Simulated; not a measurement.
A nudged elastic band was laid between two geometries of BClH₄S (7 atoms, charge 0, multiplicity 1).

These are results of RKS PBE0-D4/def2-SVP, not measurements.

```yaml
movable_images: 7
climbing_image: yes
spring: 5.0 eV/Å²
optimiser: quadratic models (default)
start_path: through a guess of the saddle point
force_threshold: 0.05 eV/Å
iteration_limit: 60
end_points: relaxed
```

First end point:

```xyz
7
Properties=species:S:1:pos:R:3
B 0.116 0.028 0.085
H 0.188 -0.705 1.045
Cl 1.469 -0.158 -1.127
H -0.977 0.227 -0.397
S 0.506 1.908 0.866
H 1.673 1.659 1.504
H -0.215 1.893 2.013
```

Last end point:

```xyz
7
Properties=species:S:1:pos:R:3
B 0.303 0.866 -0.413
H -0.338 -0.788 2.324
Cl 1.445 -0.454 -0.566
H -0.826 0.718 -0.798
S 0.727 2.445 0.288
H 2.022 2.176 0.573
H -0.574 -0.112 2.581
```

Question: Which bonds break or form, and what moves?

Answer: Bonds broken: B1–H2, S5–H7. Bonds formed: H2–H7. BClH4S becomes BClH2S + H2.

Question: What energy profile does the band end with?

Answer: It converged. The highest image is number 3 of 0 to 8, 16.5 kcal/mol above the first end and 24.1 kcal/mol above the last; the last end lies 7.6 kcal/mol below the first. A vibrational analysis at the climbing image gives one clearly imaginary mode, 772i cm⁻¹: a first-order saddle point. The orbitals stay closed-shell, which can raise the energy where a bond breaks towards radicals; this wasn't checked here.

```csv
image,path coordinate (Å),energy (kcal/mol),B1–H2 (Å),S5–H7 (Å),H2–H7 (Å)
0,0.00,0.0,1.21,1.35,2.80
1,0.65,0.9,1.21,1.35,2.50
2,1.31,7.7,1.22,1.36,1.79
3,1.96,16.5,1.29,1.61,1.13
4,2.47,8.3,1.58,2.14,0.82
5,2.98,0.2,2.09,2.49,0.77
6,3.48,-5.3,2.54,2.82,0.76
7,3.99,-7.3,2.95,3.18,0.76
8,4.50,-7.6,3.26,3.67,0.76
```

Question: What is the geometry of the highest image?

Answer: 
```xyz
7
Properties=species:S:1:pos:R:3
B 0.097 0.323 0.150
H -0.071 -0.394 1.212
Cl 1.513 -0.291 -0.758
H -0.989 0.399 -0.364
S 0.385 2.158 0.970
H 1.695 1.985 1.258
H 0.129 0.671 1.522
```

Question: What are the harmonic wavenumbers there?

Answer: 772i, 212, 325, 572, 693, 781, 795, 960, 1095, 1139, 1296, 1748, 2214, 2649, 2705 cm⁻¹.

The band took 11 iterations and of the order of 2.2 core-minutes.

Run time: 2.2 min on 1 thread of Intel(R) Xeon(R) Platinum 8488C (Sapphire Rapids) (shared host), peak memory 0.15 GiB.
